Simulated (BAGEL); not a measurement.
# HCl (hydrogen chloride): HF/6-31G(d) (density fitting with qzvpp-jkfit, spherical functions)

What is the vertical electron affinity of HCl (hydrogen chloride) at HF/6-31G* (density fitting with qzvpp-jkfit, spherical functions)? 

Program for the calculation: BAGEL 1.2.2.

8 further runs of the same task are left out: 8 set aside as unsound or not needed.

## 1. Starting point

HCl: 2 atoms, total charge 0, spin state singlet. SMILES: `Cl`. Geometry: relaxed at PBE0-D4/def2-TZVP.

Bond lengths: Cl1–H2 1.279 Å.

## 2. A single-point energy at HF/6-31G(d) (density fitting with qzvpp-jkfit, spherical functions)

The input, input.json:

```json
{ "bagel" : [

{
  "title" : "molecule",
  "basis" : "6-31gs.json",
  "df_basis" : "qzvpp-jkfit",
  "angstrom" : "true",
  "geometry" : [
    { "atom" : "Cl", "xyz" : [    0.546000,   -0.178500,    0.280800 ] },
    { "atom" : "H", "xyz" : [   -0.546000,    0.178500,   -0.280800 ] }
  ]
},
{
  "title" : "hf"
},
{
  "title" : "print",
  "file" : "orbitals.molden",
  "orbitals" : "true"
}

]}
```

The basis set 6-31G* is read from a file made from the Basis Set Exchange's data (not shown).

On the command line:

```console
BAGEL_NUM_THREADS=1 BAGEL input.json > input.out
```

The program printed:

```text
* using 1 threads per process

  ===============================================================
  ===============================================================

  *** Geometry ***

  { "atom" : "Cl", "xyz" : [      1.031790,     -0.337316,      0.530635 ] },
  { "atom" : "H", "xyz" : [     -1.031790,      0.337316,     -0.530635 ] },

  Number of auxiliary basis functions:      146

  Since a DF basis is specified, we compute 2- and 3-index integrals:
    o Being stored without compression. Storage requirement is 0.000 GB

  Number of basis functions:       20
  Number of electrons      :       18

    * METHOD: MOLECULE                             0.01

  *** RHF ***

  === Nuclear Repulsion ===
     7.0347769498

      * DIIS with orbital gradients will be used.

  === RHF iteration (6-31gs.json) ===
      0       -460.03508506          0.02068104           0.00
      1       -460.05655496          0.00489729           0.00
      2       -460.05807816          0.00145318           0.00
      3       -460.05820370          0.00018348           0.00
      4       -460.05820594          0.00003357           0.00
      5       -460.05820602          0.00000665           0.00
      6       -460.05820602          0.00000132           0.00
      7       -460.05820602          0.00000011           0.00
      8       -460.05820602          0.00000002           0.00
      9       -460.05820602          0.00000000           0.00
    * SCF iteration converged.

    * Permanent dipole moment:
           (    0.507455,    -0.165899,     0.260977) a.u.

    * METHOD: HF                                   0.03

    * METHOD: PRINT                                0.00

  ===============================================================
```

It took 0.2 s on 1 thread of Arm Neoverse V2, shared host.

## 3. The doublet anion

The input, hf.json:

```json
{ "bagel": [

{
  "title": "molecule",
  "basis": "6-31gs.json",
  "df_basis": "qzvpp-jkfit",
  "angstrom": true,
  "geometry": [
    { "atom": "Cl", "xyz": [       0.546000,      -0.178500,       0.280800 ] },
    { "atom": "H", "xyz": [      -0.546000,       0.178500,      -0.280800 ] }
  ]
},

{ "title": "uhf", "charge": -1, "nopen": 1 },

{ "title": "print", "file": "orbitals.molden", "orbitals": true }

]}
```

The basis set 6-31G* is read from a file made from the Basis Set Exchange's data (not shown).

On the command line:

```console
BAGEL_NUM_THREADS=1 BAGEL hf.json > hf.out
```

The program printed:

```text
* using 1 threads per process

  ===============================================================
  ===============================================================

  *** Geometry ***

  { "atom" : "Cl", "xyz" : [      1.031790,     -0.337316,      0.530635 ] },
  { "atom" : "H", "xyz" : [     -1.031790,      0.337316,     -0.530635 ] },

  Number of auxiliary basis functions:      146

  Since a DF basis is specified, we compute 2- and 3-index integrals:
    o Being stored without compression. Storage requirement is 0.000 GB

  Number of basis functions:       20
  Number of electrons      :       18

    * METHOD: MOLECULE                             0.02

  *** Open-shell HF ***

  === Nuclear Repulsion ===
     7.0347769498

      * DIIS with orbital gradients will be used.

  === UHF iteration (6-31gs.json) ===
      0       -459.87810481          0.02841505           0.00
      1       -459.90939269          0.01085317           0.00
      2       -459.91247135          0.00272135           0.00
      3       -459.91280548          0.00058929           0.00
      4       -459.91282775          0.00007315           0.00
      5       -459.91282853          0.00002968           0.00
      6       -459.91282866          0.00000475           0.00
      7       -459.91282866          0.00000147           0.00
      8       -459.91282866          0.00000023           0.00
      9       -459.91282866          0.00000006           0.00
     10       -459.91282866          0.00000001           0.00
    * SCF iteration converged.

    * S^2 (UHF) is 0.7533

    * Permanent dipole moment:
           (   -0.498235,     0.162884,    -0.256235) a.u.

    * METHOD: UHF                                  0.04

    * METHOD: PRINT                                0.00

  ===============================================================
```

It took 0.22 s on 1 thread of Arm Neoverse V2, shared host.

## 4. Outcome

At HF/6-31G* (density fitting with qzvpp-jkfit, spherical functions):

```
                                         quantity          value
                        singlet HCl: total energy  -460.05821 Eh
                       singlet HCl: dipole moment         1.51 D
                         singlet HCl: HOMO energy      -12.93 eV
                         singlet HCl: LUMO energy        4.50 eV
                       singlet HCl: HOMO–LUMO gap       17.43 eV
                      doublet anion: total energy  -459.91283 Eh
                              doublet anion: ⟨S²⟩          0.753
vertical electron affinity (to the doublet anion)      -3.956 eV
```

In words: The anion lies 3.96 eV (91 kcal/mol) above the neutral: the electron isn't bound at this level, and such a value depends on the basis. Without diffuse functions anions come out too high. Hartree–Fock misses the correlation that binds many anions.
